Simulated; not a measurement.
Two structures of CH₆N₂O, closed shell, reached by relaxing down either side of one saddle point (PBE0-D4/def2-TZVP). Energies are electronic, without zero-point energy. Computed with an electronic-structure code (basis: def2-TZVPP and def2-QZVPP); correlated methods freeze the cores. Extrapolation: Hartree–Fock as exp(−7.88 √X), correlation as X^−2.97. First:

```csv
atom,x (Å),y (Å),z (Å)
H1,-0.1629,0.6418,0.5857
N2,0.6071,0.2281,1.1176
C3,1.2253,-0.8506,0.6143
H4,2.0448,-1.2265,1.2561
O5,0.9435,-1.3908,-0.4375
H6,-0.7446,-0.2070,-1.2647
N7,-1.3162,0.6064,-1.0412
H8,0.9015,0.6163,1.9945
H9,-1.2146,1.2723,-1.7969
H10,-2.2841,0.3100,-1.0277
```

Second:

```json
{"atom": "H1", "x (Å)": "-0.9710", "y (Å)": "0.9778", "z (Å)": "-0.1158"}
{"atom": "N2", "x (Å)": "0.6636", "y (Å)": "0.2831", "z (Å)": "1.2528"}
{"atom": "C3", "x (Å)": "1.1525", "y (Å)": "-0.7321", "z (Å)": "0.6663"}
{"atom": "H4", "x (Å)": "1.9813", "y (Å)": "-1.3348", "z (Å)": "1.0512"}
{"atom": "O5", "x (Å)": "0.7213", "y (Å)": "-1.1933", "z (Å)": "-0.4898"}
{"atom": "H6", "x (Å)": "-0.0388", "y (Å)": "-0.6145", "z (Å)": "-0.8108"}
{"atom": "N7", "x (Å)": "-1.2584", "y (Å)": "0.5732", "z (Å)": "-1.0064"}
{"atom": "H8", "x (Å)": "1.1494", "y (Å)": "0.4546", "z (Å)": "2.1259"}
{"atom": "H9", "x (Å)": "-1.1665", "y (Å)": "1.2763", "z (Å)": "-1.7283"}
{"atom": "H10", "x (Å)": "-2.2335", "y (Å)": "0.3098", "z (Å)": "-0.9448"}
```

(1) Which bonds change from the first to the second?

(2) Give the saddle point's structure and its height above each. (To be estimated.)

The T1 diagnostic stays at or below 0.015.

Results:

(1) CH₃NO ([NH2][CH][O]) + NH₃ → CH₃NO ([NH][CH][OH]) + NH₃; bonds formed: H1–N7, O5–H6; bonds broken: H1–N2, H6–N7.

(2) Computed: 89.3 kJ/mol above the first and 54.9 kJ/mol above the second (CCSD(T) at an estimated basis limit (MP2 extrapolated from triple and quadruple zeta, plus CCSD(T) − MP2 in triple zeta)).
```json
{"atom": "H1", "x (Å)": "-0.5923", "y (Å)": "0.7415", "z (Å)": "0.1080"}
{"atom": "N2", "x (Å)": "0.5033", "y (Å)": "0.3283", "z (Å)": "1.0902"}
{"atom": "C3", "x (Å)": "1.0594", "y (Å)": "-0.7242", "z (Å)": "0.5491"}
{"atom": "H4", "x (Å)": "1.8943", "y (Å)": "-1.2216", "z (Å)": "1.0725"}
{"atom": "O5", "x (Å)": "0.7070", "y (Å)": "-1.2313", "z (Å)": "-0.5563"}
{"atom": "H6", "x (Å)": "-0.3821", "y (Å)": "-0.3858", "z (Å)": "-0.9961"}
{"atom": "N7", "x (Å)": "-1.0835", "y (Å)": "0.4883", "z (Å)": "-0.8728"}
{"atom": "H8", "x (Å)": "0.9216", "y (Å)": "0.5824", "z (Å)": "1.9732"}
{"atom": "H9", "x (Å)": "-0.9723", "y (Å)": "1.2019", "z (Å)": "-1.5816"}
{"atom": "H10", "x (Å)": "-2.0554", "y (Å)": "0.2206", "z (Å)": "-0.7861"}
```

Labels in which every atom is bracketed show which atoms are joined, not bond orders.

For scale, one of the runs: CCSD(T)/def2-TZVPP, 208 basis functions (an equivalent command: `dft run in.yaml --threads 4`). Time: 44 s of wall clock on 4 CPU threads; the host was shared. Peak host memory: 3 GiB.
